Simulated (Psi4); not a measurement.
# C2Si at SCAN/def2-TZVPD (ints tolerance 1e-08, sweep point 4)

Aim: the vertical singlet–triplet gap of C2Si at SCAN/def2-TZVPD (ints tolerance 1e-08, sweep point 4), from 2 runs. 

The calculation is run with Psi4 1.11.

4 further runs of the same task are left out: 1 that didn't finish, 3 set aside as unsound or not needed.

## 1. The molecule

C2Si: 3 atoms, total charge 0, spin state singlet. The coordinates come from a GFN2-xTB relaxation.

Bond lengths: C1–C2 1.259 Å, C2–Si3 1.781 Å. Angles: C1–C2–Si3 180.0°.

## 2. The energy at SCAN/def2-TZVPD (ints tolerance 1e-08, sweep point 4)

File calc.in:

```
memory 1600 MB

molecule {
  0 1
  C     -1.111830     0.737510    -0.522770
  C     -0.135170     0.089220    -0.063600
  Si     1.247000    -0.826740     0.586370
  symmetry c1
}

set basis def2-TZVPD
set reference rks
set puream true
set scf_type direct
set dft_radial_points 99
set dft_spherical_points 590
set ints_tolerance 1e-08
set maxiter 60

e_tot, wfn = energy('scan', return_wfn=True)
```

Command:

```
$ psi4 calc.in calc.out -n 1
```

calc.out:

```text
[...]
  Running in c1 symmetry.
[...]
  Nuclear repulsion =   54.713062063293620
[...]
  Multiplicity = 1
[...]
  Nalpha       = 13
  Nbeta        = 13
[...]
    Number of basis functions: 117
[...]
   @DF-RKS iter   1:  -365.07737029046905   -2.50329e-01   7.07803e-03 ADIIS/DIIS
[...]
   @RKS iter  12:  -365.52083135866724    3.00741e-09   6.58743e-07 DIIS
[...]
    Orbital Energies [Eh]
    ---------------------
    Doubly Occupied:
       1A    -65.928336     2A    -10.066487     3A    -10.023174
       4A     -5.287703     5A     -3.633185     6A     -3.633185
       7A     -3.624368     8A     -0.717279     9A     -0.529544
      10A     -0.328597    11A     -0.282995    12A     -0.282995
      13A     -0.243921
[...]
  @RKS Final Energy:  -365.52083135866724
   => Energetics <=
    Nuclear Repulsion Energy =             54.7130620632936200
    One-Electron Energy =                -611.0841066364149583
    Two-Electron Energy =                 222.3779960133817042
    DFT Exchange-Correlation Energy =     -31.5277827989275643
    Empirical Dispersion Energy =           0.0000000000000000
    VV10 Nonlocal Energy =                  0.0000000000000000
    Total Energy =                       -365.5208313586672375
[...]
 Multipole Moments:
 ------------------------------------------------------------------------------------
     Multipole            Electronic (a.u.)      Nuclear  (a.u.)        Total (a.u.)
 ------------------------------------------------------------------------------------
 L = 1.  Multiply by 2.5417464519 to convert [e a0] to [Debye]
 Dipole X            :          1.6589628            0.0207775            1.6797403
 Dipole Y            :         -1.0010473           -0.0125334           -1.0135807
 Dipole Z            :         -0.0000000            0.0000000           -0.0000000
 Magnitude           :                                                    1.9618545
[...]
```

Wall time 17 s (1 thread of Intel Xeon 6975P-C (Granite Rapids), shared host); peak memory 0.88 GiB.

## 3. The triplet at the same level

File job.inp:

```
memory 1.6 GB

molecule molecule1 {
  0 3
  C     -1.111830     0.737510    -0.522770
  C     -0.135170     0.089220    -0.063600
  Si     1.247000    -0.826740     0.586370
  symmetry c1
}

set basis def2-TZVPD
set reference uks
set puream true
set scf_type direct
set dft_radial_points 99
set dft_spherical_points 590
set ints_tolerance 1e-08
set maxiter 150

energy('scan')
```

Command:

```
$ psi4 job.inp job.out -n 1
```

job.out:

```text
[...]
  Running in c1 symmetry.
[...]
  Nuclear repulsion =   54.713062063293620
[...]
  Multiplicity = 3
[...]
  Nalpha       = 14
  Nbeta        = 12
[...]
    Number of basis functions: 117
[...]
   @DF-UKS iter   1:  -364.69073138753220    1.36309e-01   8.67237e-03 DIIS/ADIIS
[...]
   @UKS iter  16:  -365.46388508829102   -7.25987e-09   5.64635e-07 DIIS
[...]
   @S^2 Observed:                2.088131161E+00
[...]
    Orbital Energies [Eh]
    ---------------------
    Alpha Occupied:
       1A    -65.878723     2A    -10.124865     3A    -10.059975
       4A     -5.240871     5A     -3.588215     6A     -3.584177
       7A     -3.580467     8A     -0.745286     9A     -0.536005
      10A     -0.392982    11A     -0.306017    12A     -0.304416
      13A     -0.293953    14A     -0.182161
    Alpha Virtual:
      15A     -0.156844    16A     -0.010860    17A     -0.010045
      18A      0.021752    19A      0.035470    20A      0.074152
      21A      0.087298    22A      0.090556    23A      0.115893
      24A      0.117386    25A      0.123961    26A      0.167953
[...]
  @UKS Final Energy:  -365.46388508829102
   => Energetics <=
    Nuclear Repulsion Energy =             54.7130620632936200
    One-Electron Energy =                -611.2003186855499735
    Two-Electron Energy =                 222.5831963845814130
    DFT Exchange-Correlation Energy =     -31.5598248506160246
    Empirical Dispersion Energy =           0.0000000000000000
    VV10 Nonlocal Energy =                  0.0000000000000000
    Total Energy =                       -365.4638850882910219
[...]
 Multipole Moments:
 ------------------------------------------------------------------------------------
     Multipole            Electronic (a.u.)      Nuclear  (a.u.)        Total (a.u.)
 ------------------------------------------------------------------------------------
 L = 1.  Multiply by 2.5417464519 to convert [e a0] to [Debye]
 Dipole X            :          0.1160536            0.0207775            0.1368311
 Dipole Y            :         -0.0699018           -0.0125334           -0.0824351
 Dipole Z            :          0.0003005            0.0000000            0.0003005
 Magnitude           :                                                    0.1597448
[...]
```

It took 29 s on 1 thread of Intel Xeon 6975P-C (Granite Rapids), shared host; peak memory 0.88 GiB.

## 4. Results

Level: SCAN/def2-TZVPD (ints tolerance 1e-08, sweep point 4).

| quantity | value |
| --- | --- |
| singlet: total energy | -365.52083 Eh |
| singlet: dipole moment | 4.99 D |
| singlet: HOMO energy | -6.64 eV |
| singlet: LUMO energy | -4.45 eV |
| singlet: HOMO–LUMO gap | 2.19 eV |
| triplet: total energy | -365.46389 Eh |
| triplet: dipole moment | 0.41 D |
| triplet: HOMO energy (highest over α and β) | -4.96 eV |
| triplet: ⟨S²⟩ | 2.088 |
| vertical energy of the triplet above the singlet | 1.550 eV |

In words: At this shape the triplet lies 1.55 eV (36 kcal/mol) above the singlet.
